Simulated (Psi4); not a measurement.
# C2H3N (SMILES C=C[N]): UCAM-B3LYP/def2-SVPD

What is the energy change on altering one bond length of C2H3N at UCAM-B3LYP/def2-SVPD? Input form: a Python script.

The results are computed with Psi4 1.11.

2 further runs of the same task are left out: 1 that didn't finish, 1 set aside as unsound or not needed.

### 1 The structure to begin with

C2H3N has 6 atoms, charge 0, and is taken as a triplet. SMILES: `C=C[N]`. The coordinates come from a GFN2-xTB relaxation.

Bond lengths: C1–C2 1.391 Å, C2–N3 1.261 Å, C1–H4 1.075 Å, C1–H5 1.074 Å, C2–H6 1.103 Å. Angles: C1–C2–N3 128.2°, C1–C2–H6 115.5°, N3–C2–H6 116.3°, C2–C1–H4 119.7°, C2–C1–H5 121.3°, H4–C1–H5 119.0°.

### 2 Energy and forces at UCAM-B3LYP/def2-SVPD

c2h3n.py reads:

```python
import psi4

psi4.set_memory(1600000000)
psi4.set_num_threads(1)
psi4.set_output_file('psi4.out', False)

mol = psi4.geometry("""
0 3
C     -0.445500    -0.098960    -0.560660
C      0.413230     0.095320     0.516630
N      0.920770    -0.774650     1.274960
H     -0.747290    -1.095800    -0.827230
H     -0.816850     0.729400    -1.134860
H      0.675640     1.144680     0.731170
units angstrom
symmetry c1
no_reorient
no_com
""")

psi4.set_options({
    'basis': 'def2-SVPD',
    'reference': 'uks',
    'puream': True,
    'e_convergence': 1e-09,
    'd_convergence': 1e-08,
    'scf_type': 'pk',
    'dft_radial_points': 99,
    'dft_spherical_points': 590,
    'maxiter': 200,
})

E = psi4.gradient('cam-b3lyp', molecule=mol)
print('gradient / Eh bohr^-1')
print(E.np.round(6))
```

Run with:

```bash
$ python c2h3n.py
```

psi4.out:

```text
[...]
  Running in c1 symmetry.
[...]
  Nuclear repulsion =   58.886400783992606
[...]
  Multiplicity = 3
[...]
  Nalpha       = 12
  Nbeta        = 10
[...]
    Number of basis functions: 84
[...]
   @UKS iter   1:  -132.38180517465190   -6.10703e-01   4.82388e-03 ADIIS/DIIS
[...]
   @UKS iter  15:  -132.48657616155964   -1.22213e-12   4.67270e-09 DIIS
[...]
   @S^2 Observed:                2.051423645E+00
[...]
    Orbital Energies [Eh]
    ---------------------
    Alpha Occupied:
       1A    -14.442141     2A    -10.308964     3A    -10.304870
       4A     -1.009195     5A     -0.830367     6A     -0.645789
       7A     -0.572788     8A     -0.507958     9A     -0.465915
      10A     -0.453178    11A     -0.346986    12A     -0.320464
    Alpha Virtual:
      13A      0.058942    14A      0.064546    15A      0.081174
      16A      0.129684    17A      0.159044    18A      0.179736
      19A      0.188212    20A      0.189968    21A      0.229048
      22A      0.245484    23A      0.256691    24A      0.261840
      25A      0.317232    26A      0.339795    27A      0.348161
[...]
  @UKS Final Energy:  -132.48657616155964
   => Energetics <=
    Nuclear Repulsion Energy =             58.8864007839926060
    One-Electron Energy =                -294.0125695571438769
    Two-Electron Energy =                 116.2085807937937858
    DFT Exchange-Correlation Energy =     -13.5689881822021388
    Empirical Dispersion Energy =           0.0000000000000000
    VV10 Nonlocal Energy =                  0.0000000000000000
    Total Energy =                       -132.4865761615596398
[...]
 Multipole Moments:
 ------------------------------------------------------------------------------------
     Multipole            Electronic (a.u.)      Nuclear  (a.u.)        Total (a.u.)
 ------------------------------------------------------------------------------------
 L = 1.  Multiply by 2.5417464519 to convert [e a0] to [Debye]
 Dipole X            :        -10.6218252           10.1351114           -0.4867137
 Dipole Y            :          9.4552570           -8.8176700            0.6375871
 Dipole Z            :        -14.7405149           14.0399470           -0.7005679
 Magnitude           :                                                    1.0649896
[...]
  -Total Gradient:
     Atom            X                  Y                   Z
    ------   -----------------  -----------------  -----------------
       1        0.001587117399     0.008261377707     0.001136851806
       2        0.005337914496    -0.030416863951     0.009981326950
       3       -0.010694157204     0.024316986353    -0.016496195954
       4        0.003559323813     0.009684065737     0.003441837872
       5        0.002901059250    -0.008622841906     0.004781344493
       6       -0.002691799278    -0.003221876813    -0.002845997250
[...]
```

On the terminal:

```text
gradient / Eh bohr^-1
[[ 0.001587  0.008261  0.001137]
 [ 0.005338 -0.030417  0.009981]
 [-0.010694  0.024317 -0.016496]
 [ 0.003559  0.009684  0.003442]
 [ 0.002901 -0.008623  0.004781]
 [-0.002692 -0.003222 -0.002846]]
```

It took 33 s on 1 thread of Intel Xeon Platinum 8488C (Sapphire Rapids), shared host; peak memory 0.76 GiB.

### 3 The distorted shape, same level

c2h3n.py reads:

```python
import psi4

psi4.set_memory(1600000000)
psi4.set_num_threads(1)
psi4.set_output_file('c2h3n.out', False)

geom = psi4.geometry("""
0 3
C
C 1 1.3913
N 2 1.260757 1 128.15921
H 1 1.075094 2 119.65147 3 -0.09922
H 1 1.3964 4 119.04239 2 -179.93482
H 2 1.102743 3 116.34772 1 179.7299
symmetry c1
no_reorient
no_com
""")

options = {'reference': 'uks', 'puream': True, 'e_convergence': 1e-09, 'd_convergence': 1e-08, 'scf_type': 'pk', 'dft_radial_points': 99, 'dft_spherical_points': 590, 'maxiter': 200}
psi4.set_options(options)

result = psi4.gradient('cam-b3lyp/def2-SVPD')
print('gradient / Eh bohr^-1')
print(result.np.round(6))
```

Run with:

```bash
$ python c2h3n.py
```

c2h3n.out:

```text
[...]
  Running in c1 symmetry.
[...]
  Nuclear repulsion =   57.893564323381995
[...]
  Multiplicity = 3
[...]
  Nalpha       = 12
  Nbeta        = 10
[...]
    Number of basis functions: 84
[...]
   @UKS iter   1:  -132.33485463795216   -6.75189e-01   4.90651e-03 DIIS/ADIIS
[...]
   @UKS iter  15:  -132.44959045196401   -2.98428e-12   7.24164e-09 DIIS
[...]
   @S^2 Observed:                2.053013876E+00
[...]
    Orbital Energies [Eh]
    ---------------------
    Alpha Occupied:
       1A    -14.444337     2A    -10.329922     3A    -10.311534
       4A     -1.011220     5A     -0.819275     6A     -0.645617
       7A     -0.547289     8A     -0.493010     9A     -0.467787
      10A     -0.439566    11A     -0.348733    12A     -0.321696
    Alpha Virtual:
      13A      0.037923    14A      0.064004    15A      0.080907
      16A      0.100671    17A      0.155890    18A      0.162705
      19A      0.183456    20A      0.183661    21A      0.225330
      22A      0.241804    23A      0.256215    24A      0.257190
      25A      0.292581    26A      0.313959    27A      0.346744
[...]
  @UKS Final Energy:  -132.44959045196401
   => Energetics <=
    Nuclear Repulsion Energy =             57.8935643233819945
    One-Electron Energy =                -292.0611019999941504
    Two-Electron Energy =                 115.2154817323645233
    DFT Exchange-Correlation Energy =     -13.4975345077164075
    Empirical Dispersion Energy =           0.0000000000000000
    VV10 Nonlocal Energy =                  0.0000000000000000
    Total Energy =                       -132.4495904519640135
[...]
 Multipole Moments:
 ------------------------------------------------------------------------------------
     Multipole            Electronic (a.u.)      Nuclear  (a.u.)        Total (a.u.)
 ------------------------------------------------------------------------------------
 L = 1.  Multiply by 2.5417464519 to convert [e a0] to [Debye]
 Dipole X            :          0.0042027           -0.0056409           -0.0014383
 Dipole Y            :         -1.3093964            2.0426632            0.7332668
 Dipole Z            :          1.9727489           -2.7023342           -0.7295852
 Magnitude           :                                                    1.0343969
[...]
  -Total Gradient:
     Atom            X                  Y                   Z
    ------   -----------------  -----------------  -----------------
       1        0.000165840734    -0.076979793705     0.052560418546
       2        0.000391589273    -0.037124534250     0.007449417511
       3       -0.000136936870     0.027387943649    -0.014745177053
       4       -0.000036346957     0.006571256692     0.010264230601
       5       -0.000256133693     0.082640685613    -0.050986869882
       6       -0.000128000044    -0.002494665508    -0.004543081606
[...]
```

The script printed:

```text
gradient / Eh bohr^-1
[[ 1.6600e-04 -7.6980e-02  5.2560e-02]
 [ 3.9200e-04 -3.7125e-02  7.4490e-03]
 [-1.3700e-04  2.7388e-02 -1.4745e-02]
 [-3.6000e-05  6.5710e-03  1.0264e-02]
 [-2.5600e-04  8.2641e-02 -5.0987e-02]
 [-1.2800e-04 -2.4950e-03 -4.5430e-03]]
```

Wall time 32 s (1 thread of Intel Xeon Platinum 8488C (Sapphire Rapids), shared host); peak memory 0.75 GiB.

### 4 Results

Level: UCAM-B3LYP/def2-SVPD.

```
                                                         quantity          value
                                        first shape: total energy  -132.48658 Eh
                                       first shape: dipole moment         2.71 D
                  first shape: HOMO energy (highest over α and β)       -8.72 eV
                   first shape: LUMO energy (lowest over α and β)       -1.77 eV
                                                first shape: ⟨S²⟩          2.051
                            first shape: largest force on an atom     1.669 eV/Å
                                    distorted shape: total energy  -132.44959 Eh
                                   distorted shape: dipole moment         2.63 D
              distorted shape: HOMO energy (highest over α and β)       -8.75 eV
               distorted shape: LUMO energy (lowest over α and β)       -1.76 eV
                                            distorted shape: ⟨S²⟩          2.053
                        distorted shape: largest force on an atom     4.993 eV/Å
energy change with the C1–H5 bond stretched from 1.074 to 1.396 Å       1.006 eV
```

What this shows: With the C1–H5 bond stretched from 1.074 to 1.396 Å the energy rises by 1.01 eV (97 kJ/mol). The first shape isn't relaxed at this level, so the change isn't measured from a minimum. The largest force (first shape) is 1.67 eV/Å: the shape isn't a stationary point for this species at this level.
